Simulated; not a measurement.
Reaction: H4BPO2 (phosphanylboronic acid, SMILES OB(O)P) → H2BO2 (SMILES O[B]O, doublet) + PH2 (SMILES [PH2], doublet) (the B-P bond breaks)
Each species at its own B3LYP-D3(BJ)/def2-TZVP minimum, one conformer.

Total energies in hartree. Radicals and triplets start from unrestricted determinants; spin-orbit coupling is neglected. Cores are frozen in correlated methods. No relativity.

| species | HF/cc-pV(T+d)Z | CCSD(T)/cc-pV(T+d)Z | HF/cc-pV(Q+d)Z | CCSD(T)/cc-pV(Q+d)Z | CCSD(T)/cc-pV(D+d)Z | CCSDT(Q)/cc-pV(D+d)Z |
|---|---|---|---|---|---|---|
| 1: H4BPO2 (phosphanylboronic acid, SMILES OB(O)P) | -517.67336 | -518.46753 | -517.69050 | -518.53757 | -518.23242 | -518.23495 |
| 2: H2BO2 (SMILES O[B]O, doublet) | -175.68559 | -176.27020 | -175.69995 | -176.32621 | -176.08418 | -176.08598 |
| 3: PH2 (SMILES [PH2], doublet) | -341.88871 | -342.05854 | -341.89218 | -342.07094 | -342.01350 | -342.01425 |

### Question
Work out the bond dissociation energy (enthalpy at 298 K, B3LYP-D3(BJ) rigid-rotor harmonic-oscillator terms) in kJ/mol: take Hartree-Fock from cc-pV(Q+d)Z, extrapolate the CCSD(T) correlation energy as X^-3 (X = 3, 4), and add CCSDT(Q) - CCSD(T) in cc-pV(D+d)Z. The further terms named in the bracket sum to -0.00566 hartree. 1 hartree = 2625.5 kJ/mol.

### Answer

Species 1: correlation (64·(-0.84707) - 27·(-0.79417))/37 = -0.88567; step -0.00253; E1 = -517.69050 + (-0.88567) + (-0.00253) = -518.57870
Species 2: correlation (64·(-0.62626) - 27·(-0.58461))/37 = -0.65665; step -0.00180; E2 = -175.69995 + (-0.65665) + (-0.00180) = -176.35840
Species 3: correlation (64·(-0.17876) - 27·(-0.16983))/37 = -0.18528; step -0.00075; E3 = -341.89218 + (-0.18528) + (-0.00075) = -342.07821
-1·E1 +1·E2 +1·E3 -0.00566 = 0.13643 hartree = 358.2 kJ/mol.
